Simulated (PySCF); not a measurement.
Ranking problems on computed properties.

Species are written as SMILES; each is one conformer at its optimised geometry, gas phase, non-relativistic unless stated; the electronic structure was computed with PySCF and density fitting.

Dipoles, sizes and rotational constants follow the conformer. The torsions of the flexible species, by atom-mapped SMILES:
- `[CH3:1][C@H:2]([CH2:3][SiH:4]([F:5])[F:6])[N:7]([SiH3:8])[SiH3:9]`: C1–C2–C3–Si4 175°, C2–C3–Si4–F5 -168°, C1–C2–N7–Si8 68°
- `[CH3:1][CH2:2][C@@H:3]1[CH2:4][C@@H:5]([O:6][CH3:7])[Si@@H:8]1[NH2:9]`: C1–C2–C3–C4 179°, C4–C5–O6–C7 175°, H–N9–Si8–C5 -166°, H–N9–Si8–C5 57°
- `[CH3:1][CH:2]([CH3:3])[C:4]1([S-:5])[CH2:6][CH2:7]1`: C1–C2–C4–S5 -61°
- `[CH2:1]=[C:2]([CH3:3])[CH2:4][CH:5][S:6][CH3:7]`: C1–C2–C4–C5 -94°, C2–C4–C5–S6 -88°, C4–C5–S6–C7 -175°
- `[F:1][C:2]([F:3])([F:4])[SiH2:5][S:6][CH:7]1[CH2:8][CH2:9]1`: F1–C2–Si5–S6 -75°, C2–Si5–S6–C7 31°, Si5–S6–C7–C8 72°
- `[CH3:1][S:2][SiH2:3][PH:4][SiH2:5][CH:6]1[CH2:7][CH2:8]1`: C1–S2–Si3–P4 177°, S2–Si3–P4–Si5 67°, Si3–P4–Si5–C6 156°, P4–Si5–C6–C7 -179°
- `[CH:1]#[C:2][C@@:3]([CH3:4])([SiH2:5][CH3:6])[S:7](=[O:8])(=[O:9])[OH:10]`: C2–C3–Si5–C6 -49°, C2–C3–S7–O8 -158°, H–O10–S7–C3 106°
- `[CH3:1][C@@:2]12[CH2:3][C@@H:4]1[C@H:5]2[O:6][SiH3:7]`: C4–C5–O6–Si7 1°
- `[CH2:1]=[C:2]([CH3:3])[Si:4]1([C:5](=[CH2:6])[F:7])[SiH2:8][O:9][SiH2:10]1`: C1–C2–Si4–C5 -18°, C2–Si4–C5–C6 -39°
- `[F:1][C:2]([F:3])([F:4])[S:5][C@@H:6]1[CH2:7][CH2:8][SiH2:9]1`: F1–C2–S5–C6 -47°, C2–S5–C6–C7 84°

The conformers of `CC[C@H](OC(=O)OC)[SiH2]Cl` aren't listed.

Question: Rank by smallest rotational constant, lowest first (GFN2-xTB).
A. `CC[C@@H]1C[C@@H](OC)[Si@@H]1N`
B. `C=C(C)C[CH]SC` [radical]
C. `S1C=CSC1=C1SC=CS1`
D. `C[C@H](C[SiH](F)F)N([SiH3])[SiH3]`
E. `C1CC1(C(C)C)[S-]`

Answer: C (0.419 GHz), D (0.554 GHz), A (0.697 GHz), B (0.994 GHz), E (1.626 GHz).

Question: Rank by HOMO energy, lowest first (PBE0/pcSseg-1 at GFN2-xTB geometries).
A. `C[C@H](C[SiH](F)F)N([SiH3])[SiH3]`
B. `CC[C@H](OC(=O)OC)[SiH2]Cl`
C. `CS[SiH2]P[SiH2]C1CC1`
D. `C1=CSC(=C2SC=CS2)S1`
E. `CC[C@@H]1C[C@@H](OC)[Si@@H]1N`
F. `FC(F)(F)[SiH2]SC1CC1`

Answer: B (-8.04 eV), F (-7.32 eV), A (-7.16 eV), C (-6.85 eV), E (-6.48 eV), D (-4.89 eV).

Give the two extremes of that set in hartree.

`CC[C@H](OC(=O)OC)[SiH2]Cl`: -0.296 Eh; `C1=CSC(=C2SC=CS2)S1`: -0.180 Eh.

Question: Rank by dipole moment, lowest first (PBE0/pcSseg-1 at GFN2-xTB geometries).
A. `CS[SiH2]P[SiH2]C1CC1`
B. `C1=CSC(=C2SC=CS2)S1`
C. `C[C@@]12C[C@@H]1[C@H]2O[SiH3]`
D. `CC[C@@H]1C[C@@H](OC)[Si@@H]1N`
E. `FC(F)(F)[SiH2]SC1CC1`
F. `C[C@H](C[SiH](F)F)N([SiH3])[SiH3]`
G. `C=C(C)[Si]1(C(=C)F)[SiH2]O[SiH2]1`
H. `C#C[C@@](C)([SiH2]C)S(=O)(=O)O`

Answer: B (0.00 D), C (1.39 D), E (1.57 D), A (1.87 D), D (2.36 D), F (2.60 D), G (2.98 D), H (3.69 D).

Give the two extremes of that set in atomic units.

`C1=CSC(=C2SC=CS2)S1`: 0.00 au; `C#C[C@@](C)([SiH2]C)S(=O)(=O)O`: 1.45 au.

Question: Rank by HOMO–LUMO gap, lowest first (PBE0/pcSseg-1 at GFN2-xTB geometries).
A. `S([C@@H]1CC[SiH2]1)C(F)(F)F`
B. `C(O[C@H]([SiH2]Cl)CC)(OC)=O`
C. `S(C)[SiH2]P[SiH2]C1CC1`
D. `C=C(C)[Si]1(C(=C)F)[SiH2]O[SiH2]1`
E. `O=S(O)([C@@](C#C)([SiH2]C)C)=O`

Answer: D (6.05 eV), C (6.82 eV), A (7.04 eV), E (7.89 eV), B (8.50 eV).

Run times: 12 timed runs behind this (inputs of 14 to 24 atoms) took 33 s to 3.3 min of wall time each (median 95 s), on one thread of various AMD EPYC, Arm Neoverse and Intel Xeon processors (where recorded). Some hosts were shared, so the times are rough.
